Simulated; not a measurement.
## C3H3NO2: structure from calculated spectroscopic constants

These gas-phase data were calculated for one isomer of C3H3NO2 at B3LYP-D3(BJ)/def2-SVP (harmonic, unscaled wavenumbers; equilibrium rotational constants with average atomic masses):

```
rotational constants            : 19.68, 1.756, 1.629 GHz
all wavenumbers above 1500 cm⁻¹ : 3104, 3059, 3055, 2400, 1848
```

Candidates:

(1) `Oc1ccno1`, a singlet
(2) `N#CCOC=O`, a singlet
(3) `N#CCC(=O)O`, a singlet

Question: Assign the data to one candidate and say why.

Answer: Candidate (2). No mode falls between 3300 and 4000 cm⁻¹, where the O–H stretch of (1), (3) would stand.

The same quantities for all candidates:

|  | rotational constants (GHz) | wavenumbers above 1500 cm⁻¹ | E above the lowest, B3LYP-D3(BJ)/def2-SVP (kcal/mol) |
| --- | --- | --- | --- |
| (1) | 9.578, 3.789, 2.715 | 3793, 3293, 3232, 1705, 1567 | 36.2 |
| (2) | 19.68, 1.756, 1.629 | 3104, 3059, 3055, 2400, 1848 | 15.8 |
| (3) | 10.2, 2.248, 1.863 | 3750, 3104, 3058, 2402, 1888 | 0.0 |

Harmonic stretches to hydrogen usually lie a few per cent above observed fundamentals. Each candidate is one conformer. Programs: an electronic-structure code.

Run times: 6 timed runs behind this (inputs of 9 atoms) took 8.7 to 68 s of wall time each (median 39 s), on 2 threads of Arm Neoverse V2. Launch command: `dft run input.yaml --threads 2 --pin off --max-ram 4350MiB --events-out events.jsonl --progress --plain --runs-dir runs`. The hosts were shared, so the times are rough. The program was a development build.
